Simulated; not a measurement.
Antifluorite Na2Se was calculated with PBE0 (PAW).

Run with plane-wave cutoff 460 eV, 6×6×6 k mesh, Fermi–Dirac smearing 0.01 eV, scalar-relativistic PAW data made under PBE.

Cell (relaxed at this level):

```
Na2Se
1.0
    0.00000     3.39988     3.39988
    3.39988     0.00000     3.39988
    3.39988     3.39988     0.00000
Na Se
2 1
Direct
  0.25000   0.25000   0.25000
  0.75000   0.75000   0.75000
  0.00000   0.00000   0.00000
```

Give the computed bulk modulus, band gap and pressure derivative B′ of the bulk modulus.


* **bulk modulus**: 25.6 GPa
* **band gap**: 3.62 eV (on the SCF k mesh) (direct)
* **pressure derivative B′ of the bulk modulus**: 4.3

Spin–orbit coupling is not included.

Static lattice: no zero-point or thermal effects.

Computing time: around 7 core-minutes (rough).
